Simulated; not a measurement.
# CCSD/cc-pVDZ run of C2H2F4 (norflurane)

Aim: the vertical ionisation energy of C2H2F4 (norflurane) at CCSD/cc-pVDZ, from 2 runs. 

The calculation is run with an electronic-structure code.

46 further runs of the same task are left out: 1 that didn't finish, 45 set aside as unsound or not needed.

### 1 The system as given

C2H2F4: 8 atoms, total charge 0, spin state singlet. SMILES: `FCC(F)(F)F`. The shape is that of a PBE0-D4/def2-TZVP optimisation.

Bond lengths: F1–C2 1.364 Å, C2–C3 1.514 Å, C3–F4 1.332 Å, C3–F5 1.339 Å, C3–F6 1.332 Å, C2–H7 1.092 Å, C2–H8 1.092 Å. Some angles: F1–C2–C3 109.8°, C2–C3–F4 111.9°, C2–C3–F5 108.9°, C2–C3–F6 111.9°, F4–C3–F5 108.1°, F4–C3–F6 107.9°, F5–C3–F6 108.1°, F1–C2–H7 109.7°, F1–C2–H8 109.7°, C3–C2–H7 108.6°.

### 2 A single-point energy at CCSD/cc-pVDZ

job.yaml

```yaml
crystal:
  periodic: [false, false, false]
  atoms:
    - {symbol: F, position_ang: [-0.224600, -1.506500, 0.915200]}
    - {symbol: C, position_ang: [-0.211200, -0.737800, -0.211700]}
    - {symbol: C, position_ang: [0.211200, 0.674300, 0.135500]}
    - {symbol: F, position_ang: [1.434400, 0.711300, 0.662400]}
    - {symbol: F, position_ang: [0.217100, 1.411800, -0.982100]}
    - {symbol: F, position_ang: [-0.624600, 1.243600, 1.002900]}
    - {symbol: H, position_ang: [0.502000, -1.148600, -0.930100]}
    - {symbol: H, position_ang: [-1.212300, -0.705100, -0.647900]}
basis:
  gaussian: {orbitals: cc-pVDZ}
correlation: {method: ccsd, frozen_orbitals: {C: 1, F: 1, H: 0}}
accuracy: high
scf: {omitted_lower_state_checks: [cluster_reference, increment]}
```

Launch:

```sh
dft run job.yaml --threads 1 --pin off --max-ram 3480MiB --events-out events.jsonl --progress --plain --runs-dir runs
```

The program printed (excerpt; [...] marks lines left out):

```text
Warning: RAYON_NUM_THREADS=1 ignored (pool sized by the plan → 1); use --threads N
Functional definition: HF
  name "HF"
[...]
2143 factors; integrals over basis functions are off by at most 2.6e-9 eV
[...]
mean field -12916.77653680 eV, -474.6827824218 hartree, gradient 2.5e-8 eV, S^2 0.000000; 0 other end points of the search recorded, 0 dependent functions left out
6 core orbitals not correlated: weight in the atoms' cores, before any rotation towards them, 1.000 or more for the frozen orbitals, at most 0.000 for the correlated occupied ones
reference -12916.77653680 eV, -474.6827824218 hartree; 19, 19 occupied and 69, 69 virtual orbitals, 2143 factors
second order -27.36047489 eV of doubles, -0.00000000 eV of singles
cycle   1  -27.37163078 eV  change   -1.1e-2 eV  update   1.0e-1
[...]
cycle  19  -28.04336406 eV  change  -3.2e-10 eV  update   2.1e-9
Total energy: -12944.81990086 eV, -475.7133570425 hartree
Checks for a lower state left out: cluster_reference, increment
```

Run time: 40 s. Hardware: 1 thread of Arm Neoverse V1, shared host; peak memory 0.7 GiB.

### 3 The doublet cation at the same level

job.yaml: that of step 2 with these lines changed.

```diff
@@ -12,5 +12,13 @@
 basis:
-  gaussian: {orbitals: cc-pVDZ}
-correlation: {method: ccsd, frozen_orbitals: {C: 1, F: 1, H: 0}}
+  gaussian:
+    orbitals: cc-pVDZ
+magnetization:
+  spin_polarized: true
+  initial_magnetization: 1
+correlation:
+  method: ccsd
+  frozen_orbitals: {C: 1, F: 1, H: 0}
 accuracy: high
-scf: {omitted_lower_state_checks: [cluster_reference, increment]}
+scf:
+  omitted_lower_state_checks: [cluster_reference, increment]
+total_charge: 1
```

Launch:

```sh
dft run job.yaml --threads 1 --pin off --max-ram 3480MiB --events-out events.jsonl --progress --plain --runs-dir runs
```

The program printed (excerpt; [...] marks lines left out):

```text
Warning: RAYON_NUM_THREADS=1 ignored (pool sized by the plan → 1); use --threads N
[... 2 set-up lines as earlier in the session ...]
[...]
2143 factors; integrals over basis functions are off by at most 2.6e-9 eV
[...]
mean field -12903.44973562 eV, -474.1930315116 hartree, gradient 4.6e-8 eV, S^2 0.760160; 5 other end points of the search recorded, 0 dependent functions left out
6 core orbitals not correlated: weight in the atoms' cores, before any rotation towards them, 1.000 or more for the frozen orbitals, at most 0.000 for the correlated occupied ones
reference -12903.44973562 eV, -474.1930315116 hartree; 19, 18 occupied and 69, 70 virtual orbitals, 2143 factors
second order -26.34401002 eV of doubles, -0.00000000 eV of singles
cycle   1  -26.50931183 eV  change   -1.7e-1 eV  update   1.3e-1
[...]
cycle  46  -27.58556823 eV  change    3.6e-9 eV  update   4.3e-9
Total energy: -12931.03530385 eV, -475.2067824458 hartree
Checks for a lower state left out: cluster_reference, increment
```

Run time: 5.8 min. Hardware: 1 thread of Arm Neoverse V1, shared host; peak memory 1.6 GiB.

### 4 Summary of results

Level: CCSD/cc-pVDZ, 6 core orbitals frozen.

| quantity | value |
| --- | --- |
| singlet C2H2F4: total energy | -475.71336 Eh |
| singlet C2H2F4: correlation energy (6 core orbitals frozen) | -1030.6 mEh |
| singlet C2H2F4: T1 diagnostic | 0.011 |
| doublet cation: total energy | -475.20678 Eh |
| doublet cation: correlation energy (6 core orbitals frozen) | -1013.8 mEh |
| doublet cation: ⟨S²⟩ of the reference determinant | 0.760 |
| doublet cation: T1 diagnostic | 0.041 |
| vertical ionisation energy (to the doublet cation) | 13.785 eV |

In words: The vertical ionisation energy comes to 13.78 eV (1330 kJ/mol).
